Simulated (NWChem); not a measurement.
# C3H4F (SMILES C=[C]CF) at 3 levels

We compute a comparison of 3 runs (UHF/STO-3G, UHF/3-21G, UB3LYP/6-31G*) of C3H4F. 

Program for the calculation: NWChem 7.3.0.

## 1. The system as given

C3H4F has 8 atoms, charge 0, and is taken as a doublet. As SMILES, `C=[C]CF`. The coordinates come from a GFN2-xTB relaxation.

Bond lengths: C1–C2 1.290 Å, C2–C3 1.449 Å, C3–F4 1.402 Å, C1–H5 1.080 Å, C1–H6 1.092 Å, C3–H7 1.096 Å, C3–H8 1.097 Å. Angles: C1–C2–C3 144.1°, C2–C3–F4 112.5°, C2–C1–H5 122.3°, C2–C1–H6 123.5°, C2–C3–H7 111.3°, C2–C3–H8 111.3°, F4–C3–H7 105.8°, F4–C3–H8 105.8°, H5–C1–H6 114.2°, H7–C3–H8 109.9°.

## 2. Energy and forces at UHF/STO-3G (run 1)

test.nw

```
start test
title "C3H4F gradient"
memory 2200 mb
geometry noautosym nocenter noautoz
   C    -0.866440    1.161390    0.224150
   C    -0.027620    0.398090   -0.390100
   C     0.709960   -0.845950   -0.302770
   F     0.461970   -1.535070    0.892340
   H    -1.212620    2.094330   -0.195830
   H    -1.283190    0.930600    1.206420
   H     1.791830   -0.669550   -0.325990
   H     0.426100   -1.533830   -1.108210
end
basis spherical bse
   * library STO-3G
end
scf
   nopen 1
   uhf
   thresh 1e-08
   maxiter 80
   noprint "final vectors analysis"
end
task scf gradient
```

The run is started by

```console
$ nwchem test.nw > test.out
```

Log:

```text
[...]
  functions       =    24
[...]
  wavefunction    = UHF
[...]
         Total SCF energy =   -212.460576080526
      One electron energy =   -505.533258633397
      Two electron energy =    185.956825111202
 Nuclear repulsion energy =    107.115857441669
                       Sz =      0.5000
                 Sz(Sz+1) =      0.7500
                      S^2 =      1.0678
[...]
                         UHF ENERGY GRADIENTS
    atom               coordinates                        gradient
                 x          y          z           x          y          z
   1 C      -1.637334   2.194709   0.423582    0.043378  -0.030849  -0.042161
   2 C      -0.052194   0.752281  -0.737182   -0.018585  -0.011428   0.044915
   3 C       1.341630  -1.598614  -0.572152   -0.018604   0.053259  -0.026074
   4 F       0.872997  -2.900862   1.686278    0.003200  -0.002234  -0.003054
   5 H      -2.291520   3.957710  -0.370065    0.000086  -0.002888   0.003320
   6 H      -2.424877   1.758579   2.279803   -0.001978   0.000177   0.003577
   7 H       3.386068  -1.265266  -0.616032   -0.003374  -0.002781   0.010014
   8 H       0.805212  -2.898518  -2.094213   -0.004122  -0.003256   0.009464
[...]
```

Wall time 2.9 s (1 thread of Intel Xeon Platinum 8488C (Sapphire Rapids), shared host); peak memory 0.099 GiB.

## 3. Energy and forces at UHF/3-21G (run 2)

test.xyz

```xyz
8
C3H4F hf
C     -0.866440     1.161390     0.224150
C     -0.027620     0.398090    -0.390100
C      0.709960    -0.845950    -0.302770
F      0.461970    -1.535070     0.892340
H     -1.212620     2.094330    -0.195830
H     -1.283190     0.930600     1.206420
H      1.791830    -0.669550    -0.325990
H      0.426100    -1.533830    -1.108210
```

run.py

```python
from ase.io import read
from ase.calculators.nwchem import NWChem

system = read('test.xyz')

calc = NWChem(
    label='test',
    theory='scf',
    memory='2200 mb',
    basis='3-21G',
    basispar='spherical bse',
    scf={'nopen': '1', 'uhf': None, 'thresh': '1e-08', 'maxiter': '80'},
)
system.calc = calc

forces = system.get_forces()
print("Total energy (eV):", round(system.get_potential_energy(), 6))
print("forces (eV/A):")
for s, f in zip(system.symbols, forces):
    print(f"{s:2s} {f[0]:10.5f} {f[1]:10.5f} {f[2]:10.5f}")
```

The run is started by

```console
$ export ASE_NWCHEM_COMMAND="nwchem PREFIX.nwi > PREFIX.nwo"
$ python run.py
```

Log:

```text
Total energy (eV): -5825.834142
forces (eV/A):
C    -1.39158    0.99481    1.37158
C     0.75950   -0.13642   -1.17973
C     0.81525   -1.07205   -0.24785
F    -0.29460   -0.12850    0.65296
H     0.12758   -0.16332   -0.05960
H     0.25058   -0.06803   -0.37939
H    -0.56117    0.01620   -0.32627
H     0.29444    0.55731    0.16830
```

The calculator wrote test.nwi:

```
title "test"

permanent_dir test

scratch_dir test

start test

geometry units angstrom nocenter noautosym noautoz
  C  -8.6643999999999999e-01 1.1613899999999999e+00 2.2414999999999999e-01
  C  -2.7619999999999999e-02 3.9809000000000000e-01 -3.9010000000000000e-01
  C  7.0996000000000004e-01 -8.4594999999999998e-01 -3.0276999999999998e-01
  F  4.6196999999999999e-01 -1.5350699999999999e+00 8.9234000000000002e-01
  H  -1.2126200000000000e+00 2.0943299999999998e+00 -1.9583000000000000e-01
  H  -1.2831900000000001e+00 9.3059999999999998e-01 1.2064200000000000e+00
  H  1.7918300000000000e+00 -6.6954999999999998e-01 -3.2599000000000000e-01
  H  4.2609999999999998e-01 -1.5338300000000000e+00 -1.1082099999999999e+00
end

memory 2200 mb

basis spherical bse noprint
   * library 3-21G
end

scf
  nopen 1
  uhf
  thresh 1e-08
  maxiter 80
end

task scf gradient
```

test.nwo, shortened:

```text
[...]
      One electron energy =   -505.615588710548
[... 1 line left out ...]
 Nuclear repulsion energy =    107.115857441668
[... 38 lines left out ...]
          Final beta eigenvalues
[... 194 lines left out ...]
                     UHF Final Beta Molecular Orbital Analysis
[...]
  wavefunction    =   UHF
                         UHF ENERGY GRADIENTS
    atom               coordinates                        gradient
                 x          y          z           x          y          z
   1 C      -1.637334   2.194709   0.423582    0.027062  -0.019346  -0.026673
   2 C      -0.052194   0.752281  -0.737182   -0.014770   0.002653   0.022942
   3 C       1.341630  -1.598614  -0.572152   -0.015854   0.020848   0.004820
[... 4 lines of this table left out ...]
   8 H       0.805212  -2.898518  -2.094213   -0.005726  -0.010838  -0.003273
[...]
```

It took 3.9 s on 1 thread of Intel Xeon Platinum 8488C (Sapphire Rapids), shared host; peak memory 0.099 GiB.

## 4. Energy and gradient at UB3LYP/6-31G(d) (Cartesian functions) (run 3)

c3h4f.nw

```
start c3h4f
memory total 2200 mb
charge 0

geometry units angstrom noautosym nocenter noautoz
   C       -0.866440       1.161390       0.224150
   C       -0.027620       0.398090      -0.390100
   C        0.709960      -0.845950      -0.302770
   F        0.461970      -1.535070       0.892340
   H       -1.212620       2.094330      -0.195830
   H       -1.283190       0.930600       1.206420
   H        1.791830      -0.669550      -0.325990
   H        0.426100      -1.533830      -1.108210
end

basis "ao basis"
   * library 6-31G*
end

dft
   xc b3lyp
   mult 2
   grid xfine
   convergence energy 1e-08
   iterations 100
   mulliken
end

task dft gradient
```

The run is started by

```console
$ nwchem c3h4f.nw > c3h4f.out
```

Log:

```text
[...]
          Wavefunction type:  spin polarized.
          No. of atoms     :     8
          No. of electrons :    31
[...]
          Charge           :     0
          Spin multiplicity:     2
[...]
          AO basis - number of functions:    68
[...]
              XC Information
              --------------
                         B3LYP Method XC Potential
                     Hartree-Fock (Exact) Exchange  0.200
                        Slater Exchange Functional  0.800 local
                    Becke 1988 Exchange Functional  0.720 non-local
              Lee-Yang-Parr Correlation Functional  0.810
                  VWN I RPA Correlation Functional  0.190 local
[...]
 d= 0,ls=0.0,diis     1   -216.3673593019 -3.23D+02  9.27D-03  1.83D-01     5.2
[...]
 d= 0,ls=0.0,diis    13   -216.4475124135 -3.99D-09  5.68D-07  7.13D-10    57.8
[...]
         Total DFT energy =     -216.447512413482
      One electron energy =     -507.690525242282
           Coulomb energy =      212.330739675521
    Exchange-Corr. energy =      -28.203584288390
 Nuclear repulsion energy =      107.115857441669
[...]
      Total Density - Mulliken Population Analysis
     ---------------------------------------------
    Atom       Charge   Shell Charges
 -----------   ------   -------------------------------------------------------
    1 C    6     6.41   1.99  0.70  2.09  0.59  1.02  0.01
    2 C    6     5.91   1.99  0.74  1.94  0.52  0.73 -0.01
    3 C    6     6.03   1.99  0.70  2.03  0.54  0.71  0.05
    4 F    9     9.31   1.99  0.94  3.30  0.98  2.04  0.05
    5 H    1     0.84   0.53  0.31
    6 H    1     0.83   0.52  0.31
    7 H    1     0.84   0.53  0.31
    8 H    1     0.84   0.53  0.31
[...]
      <S2> =      0.7590 (Exact =     0.7500)
[...]
  wavefunction    = open shell
                         DFT ENERGY GRADIENTS
    atom               coordinates                        gradient
                 x          y          z           x          y          z
   1 C      -1.637334   2.194709   0.423582    0.014409  -0.012029  -0.012462
   2 C      -0.052194   0.752281  -0.737182   -0.010207   0.006077   0.011215
   3 C       1.341630  -1.598614  -0.572152   -0.006087   0.012127  -0.002618
   4 F       0.872997  -2.900862   1.686278    0.003837  -0.000297  -0.006314
   5 H      -2.291520   3.957710  -0.370065    0.001954  -0.006366   0.003847
   6 H      -2.424877   1.758579   2.279803   -0.000481   0.003198  -0.002443
   7 H       3.386068  -1.265266  -0.616032   -0.000756  -0.000744   0.004976
   8 H       0.805212  -2.898518  -2.094213   -0.002668  -0.001966   0.003800
[...]
```

It took 65 s on 1 thread of Intel Xeon Platinum 8488C (Sapphire Rapids), shared host; peak memory 0.14 GiB.

## 5. All runs side by side

| run | level | Cartesian functions | iteration cap | energy (Eh) | dipole moment (D) | ⟨S²⟩ | largest force (eV/Å) | wall time |
| --- | --- | --- | --- | --- | --- | --- | --- | --- |
| 1 | UHF/STO-3G | no | 80 | -212.460576 | 0.95 | 1.068 | 3.492 | 2.9 s |
| 2 | UHF/3-21G | no | 80 | -214.095458 | 1.64 | 0.948 | 2.193 | 3.9 s |
| 3 | UB3LYP/6-31G* (Cartesian functions) | yes | 100 | -216.447512 | 1.17 | 0.759 | 1.159 | 65 s |

## 6. Outcome

| quantity | value |
| --- | --- |
| run 3: total energy | -216.44751 Eh |
| run 3: dipole moment | 1.17 D |
| run 3: HOMO energy (highest over α and β) | -6.37 eV |
| run 3: LUMO energy (lowest over α and β) | -2.26 eV |
| run 3: ⟨S²⟩ | 0.759 |
| run 3: largest force on an atom | 1.159 eV/Å |

What this shows: The dipole moment (its size) runs from 0.95 D (UHF/STO-3G) to 1.64 D (UHF/3-21G). In run 1 the basis is minimal, so the values are rough. Spin contamination of the reference: run 1 ⟨S²⟩ = 1.07, run 2 ⟨S²⟩ = 0.95. All runs together took 72 s, the longest 65 s.
